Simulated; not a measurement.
**Structure relaxation of ZnCo3**

All numbers below come from DFT r2SCAN, scalar-relativistic, plane waves, PAW. Cutoff 500 eV, Γ-centred k mesh, Gaussian smearing, collinear spin, first started from parallel moments.

ZnCo3 was placed on the A15 structure type (Pm-3n, No. 223), with Zn in place of Si, Co in place of Cr, at a guessed volume.

```xyz
8
Lattice="4.5441 0.0000 0.0000 0.0000 4.5441 0.0000 0.0000 0.0000 4.5441" Properties=species:S:1:pos:R:3 pbc="T T T"
Zn    0.0000    0.0000    0.0000
Zn    2.2720    2.2720    2.2720
Co    0.0000    2.2720    1.1360
Co    0.0000    2.2720    3.4081
Co    1.1360    0.0000    2.2720
Co    3.4081    0.0000    2.2720
Co    2.2720    3.4081    0.0000
Co    2.2720    1.1360    0.0000
```

Cell and atoms relax at zero pressure; the relaxation can't lower the symmetry of the start. After a coarse first stage the cell is made exact in the group found at 0.06 Å.

The zero of energy is the elements' standard structures at the same level; no fitted shifts are applied.

(1) Describe the relaxed structure.

(2) What are its volume, energy, gap and moment?

Results:

(1) It keeps Pm-3n (No. 223). The result has the A15 structure. Conventional cell: a = 4.507 Å. Zn is coordinated by 12 Co at 2.52 Å; around Co lie 2 Co at 2.25 Å, 4 Zn at 2.52 Å and 8 Co at 2.76 Å.

Space group Pm-3n (No. 223). a = 4.507 Å, b = 4.507 Å, c = 4.507 Å, α = 90.00°, β = 90.00°, γ = 90.00°
```json
{"atom": "Zn", "site": "2a", "symmetry": "m-3.", "x": "0.0000", "y": "0.0000", "z": "0.0000"}
{"atom": "Co", "site": "6c", "symmetry": "-4m.2", "x": "0.0000", "y": "0.5000", "z": "0.2500"}
```

(2) The volume per atom is 11.44 Å³, the density is 8.78 g/cm³ and the energy over the elements is 0.10 eV/atom. The gap on the 8×8×8 mesh is 0 eV (a metal) and the net moment per atom is 1.30 μB. The largest site moment is 1.87 μB.

The final run used a 8×8×8 mesh on its 8-atom cell and 0.10 eV smearing. For metals, differences of a few meV/atom aren't resolved. The magnetic state reached may not be the lowest. Symmetry constrained the relaxation, so the result can be a saddle point. The steps took roughly 13 core-minutes in all.